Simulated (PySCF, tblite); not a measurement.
Isomers of C3H5P, one GFN2-xTB conformer each. Single-point energies are computed at PBE0/pcSseg-1 (PySCF, gas phase, no added dispersion term), electronic only.

```
     SMILES  GFN2-xTB relative energy (kJ/mol)
      C#CPC                               65.4
[H]/P=C\C=C                               22.5
     C=CP=C                               59.6
    CP1C=C1                               96.2
    CC1=CP1                               71.7
      CCC#P                                0.0
```

Conformers: `[H]/[P:4]=[CH:3]\[CH:2]=[CH2:1]` with C1–C2–C3–P4 180°; `[CH2:1]=[CH:2][P:3]=[CH2:4]` with C1–C2–P3–C4 180°.

Question: What does PBE0/pcSseg-1 give for the same structures?

Answer: 
```tsv
SMILES	PBE0/pcSseg-1 E (Eh)	PBE0/pcSseg-1 (kJ/mol)	GFN2-xTB (kJ/mol)	point group
CCC#P	-458.32632	0.0	0.0	Cs
[H]/P=C\C=C	-458.31771	22.6	22.5	Cs
C=CP=C	-458.31295	35.1	59.6	Cs
CC1=CP1	-458.29914	71.4	71.7	–
CP1C=C1	-458.29571	80.4	96.2	Cs
C#CPC	-458.29551	80.9	65.4	–
```

Both levels put the same isomer lowest; measured from each level's own lowest isomer, the values differ by up to 24.5 kJ/mol (C=CP=C: 59.6 against 35.1). As drawn, the highest has a C≡C bond, which the lowest lacks. Neighbours about 10 kJ/mol apart or less (CC1=CP1 and CP1C=C1; CP1C=C1 and C#CPC) can change places with a better method, another conformer or zero-point energy.

Question: Which frontier levels, dipoles and rotational constants go with these structures?

Answer: 
| SMILES | HOMO (eV, PBE0/pcSseg-1) | LUMO (eV) | dipole (D) | A, B, C (MHz) |
| --- | --- | --- | --- | --- |
| CCC#P | -7.45 | -0.94 | 1.75 | 24982, 2765, 2569 |
| [H]/P=C\C=C | -6.84 | -2.18 | 1.62 | 40165, 2717, 2545 |
| C=CP=C | -7.12 | -1.80 | 1.11 | 21168, 3677, 3132 |
| CC1=CP1 | -6.58 | 0.04 | 1.93 | 14802, 4365, 3535 |
| CP1C=C1 | -6.64 | -0.31 | 1.42 | 12287, 5096, 4711 |
| C#CPC | -7.05 | -0.01 | 1.23 | 13918, 3815, 3123 |

Question: What happens when harmonic zero-point energies from GFN2-xTB frequencies are added?

Answer: 
```tsv
SMILES	ZPE (kJ/mol)	electronic (kJ/mol)	with ZPE (kJ/mol)
CCC#P	184.4	0.0	0.0
[H]/P=C\C=C	172.5	22.6	10.7
C=CP=C	174.5	35.1	25.1
CC1=CP1	170.7	71.4	57.6
CP1C=C1	172.9	80.4	68.8
C#CPC	167.9	80.9	64.3
```

The zero-point energies span 16.5 kJ/mol. The lowest isomer stays, but the order above it changes.

Wall-clock times with 9 atoms in the input, where recorded: PBE0/pcSseg-1 NMR shielding in PySCF (6 runs), 5.3 to 19 s each. They ran on one thread of Arm Neoverse N1 or Arm Neoverse V1 (where recorded). The times give a sense of scale. Some hosts were shared, so the times are rough.
